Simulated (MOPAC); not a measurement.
**C4H2N2 (fumaronitrile) at PM6-ORG**

What is the vertical ionisation energy of C4H2N2 (fumaronitrile) at PM6-ORG? 

The results are computed with MOPAC 23.2.5.

5 further runs of the same task are left out: 5 set aside as unsound or not needed.

## 1. Starting point

C4H2N2: 8 atoms, total charge 0, spin state singlet. As SMILES, `N#C/C=C/C#N`. Geometry: optimised at PM6-ORG.

Bond lengths: N1–C2 1.157 Å, C2–C3 1.423 Å, C3–C4 1.341 Å, C4–C5 1.423 Å, C5–N6 1.157 Å, C3–H7 1.093 Å, C4–H8 1.093 Å. Angles: N1–C2–C3 179.3°, C2–C3–C4 121.8°, C3–C4–C5 121.8°, C4–C5–N6 179.4°, C2–C3–H7 114.9°, C4–C3–H7 123.3°, C3–C4–H8 123.3°, C5–C4–H8 114.9°.

## 2. The harmonic vibrations at PM6-ORG

run.mop reads:

```
pm6-org force thermo threads=1 aux(precision=6)
frequencies of C4H2N2

N      1.247041 +1    -2.463980 +1     1.137126 +1
C      0.961553 +1    -1.426479 +1     0.712774 +1
C      0.625838 +1    -0.145123 +1     0.191858 +1
C     -0.625942 +1     0.161107 +1    -0.177914 +1
C     -0.961159 +1     1.442302 +1    -0.699610 +1
N     -1.245699 +1     2.479606 +1    -1.125088 +1
H      1.461398 +1     0.555136 +1     0.120278 +1
H     -1.461471 +1    -0.539131 +1    -0.106174 +1
```

Started as:

```bash
mopac run.mop
```

run.out:

```text
MOPAC v23.2.5
PM6-ORG CALCULATION RESULTS
[...]
           Empirical Formula: C4 H2 N2  =     8 atoms
      MOLECULAR POINT GROUP   :   C2h
[...]
 DIPOLE           X         Y         Z       TOTAL
 POINT-CHG.     0.000    -0.001    -0.001     0.002
 HYBRID        -0.000    -0.000    -0.000     0.001
 SUM            0.000    -0.001    -0.002     0.002
          GRADIENT NORM =   0.03796
[...]
          ZERO POINT ENERGY      31.210 KCAL/MOL
[...]
 FREQUENCY           123.90         C 3 -- C 4         +26.1% (213.8%)      0.0%
[...]
 FREQUENCY           142.48         C 4 -- C 5         +22.2% (401.3%)      0.1%
[...]
 FREQUENCY          2457.80         C 5 -- N 6         +34.8% ( 69.9%)    100.0%
[...]
 FREQUENCY          2464.64         N 1 -- C 2         +34.7% ( 69.7%)    100.0%
[...]
 FREQUENCY          2904.56         C 3 -- H 7         +48.3% ( 70.7%)     99.9%
[...]
 FREQUENCY          2910.79         C 4 -- H 8         +49.0% ( 70.6%)    100.0%
[...]
   TEMP. (K)   PARTITION FUNCTION   H.O.F.    ENTHALPY  HEAT CAPACITY ENTROPY
                                   KCAL/MOL   CAL/MOLE    CAL/K/MOL  CAL/K/MOL
 298.00  VIB.     0.8916D+01                  1753.8362    12.1021    10.2330
         ROT.     0.4354D+05                   888.2803     2.9808    24.2071
         INT.     0.3882D+06                  2642.1165    15.0829    34.4401
         TRA.     0.6669D+27                  1480.4672     4.9680    38.9779
         TOT.                       79.049    4122.5837    20.0509    73.4180
 200.00  VIB.     0.3421D+01                   756.5675     8.1795     6.2269
         ROT.     0.2394D+05                   596.1613     2.9808    23.0184
[...]
           FORCE CONSTANT IN CARTESIAN COORDINATES (Millidynes/A)
    ATOM   CHEMICAL       X               Y               Z
   NUMBER   SYMBOL  FORCE CONSTANT  FORCE CONSTANT  FORCE CONSTANT
      1       N       21.605152        0.336121        0.328894
      2       C       27.207523        1.851896        1.425739
      3       C       11.730955       12.332418        2.106528
      4       C       11.730955       12.332418        2.106528
      5       C       27.207523        1.851896        1.425739
      6       N       21.605152        0.336121        0.328894
      7       H        1.414412        4.038295        0.366256
      8       H        1.414412        4.038295        0.366256
[...]
 * JOB ENDED NORMALLY *
[...]
```

It took 0.1 s on 1 thread of AMD EPYC 7R13 (Zen 3), shared host.

## 3. The doublet cation: the energy at PM6-ORG

mol.mop reads:

```
PM6-ORG DISP DOUBLET 1SCF CHARGE=1 UHF AUX(PRECISION=9) THREADS=1
C4H2N2, PM6-ORG

N 1.247041 1 -2.463980 1 1.137126 1
C 0.961553 1 -1.426479 1 0.712774 1
C 0.625838 1 -0.145123 1 0.191858 1
C -0.625942 1 0.161107 1 -0.177914 1
C -0.961159 1 1.442302 1 -0.699610 1
N -1.245699 1 2.479606 1 -1.125088 1
H 1.461398 1 0.555136 1 0.120278 1
H -1.461471 1 -0.539131 1 -0.106174 1
```

Started as:

```bash
mopac mol.mop
```

mol.out:

```text
MOPAC v23.2.5
PM6-ORG CALCULATION RESULTS
[...]
           Empirical Formula: C4 H2 N2  =     8 atoms
      MOLECULAR POINT GROUP   :   C2h
[...]
     SCF FIELD WAS ACHIEVED
[...]
                              SUM =        319.30158 KCAL/MOL = FINAL HEAT OF FORMATION
          TOTAL ENERGY            =       -849.85179 EV
          ELECTRONIC ENERGY       =      -2689.99499 EV
          CORE-CORE REPULSION     =       1840.14319 EV
          COSMO AREA              =        123.31 SQUARE ANGSTROMS
          COSMO VOLUME            =        105.66 CUBIC ANGSTROMS
          IONIZATION POTENTIAL    =         17.050546 EV
          ALPHA SOMO LUMO (EV)    =        -17.051 -7.445
          BETA  SOMO LUMO (EV)    =        -18.002 -9.956
          NO. OF ALPHA ELECTRONS  =         14
          NO. OF BETA  ELECTRONS  =         13
          MOLECULAR WEIGHT        =         78.0732         POINT GROUP:  C2h
[...]
                             CARTESIAN COORDINATES
   1    N        1.247041000    -2.463980000     1.137126000
   2    C        0.961553000    -1.426479000     0.712774000
   3    C        0.625838000    -0.145123000     0.191858000
   4    C       -0.625942000     0.161107000    -0.177914000
   5    C       -0.961159000     1.442302000    -0.699610000
   6    N       -1.245699000     2.479606000    -1.125088000
   7    H        1.461398000     0.555136000     0.120278000
   8    H       -1.461471000    -0.539131000    -0.106174000
           Empirical Formula: C4 H2 N2  =     8 atoms
      MOLECULAR POINT GROUP   :   C2h
[...]
              NET ATOMIC CHARGES AND DIPOLE CONTRIBUTIONS
  ATOM NO.   TYPE          CHARGE      No. of ELECS.   s-Pop       p-Pop
    1          N           0.175390        4.8246     1.87454     2.95007
    2          C          -0.035200        4.0352     1.06824     2.96696
    3          C           0.221953        3.7780     1.06059     2.71746
    4          C           0.222025        3.7780     1.06059     2.71738
    5          C          -0.035204        4.0352     1.06825     2.96695
    6          N           0.175382        4.8246     1.87454     2.95008
    7          H           0.137828        0.8622     0.86217
    8          H           0.137826        0.8622     0.86217
 DIPOLE           X         Y         Z       TOTAL
 POINT-CHG.    -0.001     0.000     0.001     0.001
 HYBRID        -0.000     0.000     0.001     0.001
 SUM           -0.001     0.000     0.001     0.002
[...]
                    (S**2)  =    0.789894
[...]
 * JOB ENDED NORMALLY *
[...]
```

It took 0.04 s on 1 thread of AMD EPYC 7R13 (Zen 3), shared host.

## 4. Results

At PM6-ORG:

| quantity | value |
| --- | --- |
| run 2, PM6-ORG: heat of formation | 79.0 kcal/mol |
| run 2, PM6-ORG: lowest harmonic wavenumber | 124 cm⁻¹ |
| run 2, PM6-ORG: highest harmonic wavenumber | 2911 cm⁻¹ |
| run 2, PM6-ORG: zero-point energy | 130.6 kJ/mol |
| doublet cation: total energy | -31.23148 Eh |
| doublet cation: HOMO energy (over α and β) | -17.05 eV |
| doublet cation: LUMO energy (over α and β) | -9.96 eV |
| doublet cation: dispersion energy | -37.91 kJ/mol |
| doublet cation: heat of formation | 319.3 kcal/mol |
| doublet cation: ⟨S²⟩ | 0.790 |
| vertical ionisation energy (to the doublet cation) | 10.418 eV |

In words: The vertical ionisation energy comes to 10.42 eV (240 kcal/mol). All 18 modes (run 2, PM6-ORG) are real, so the shape is a minimum at this level.
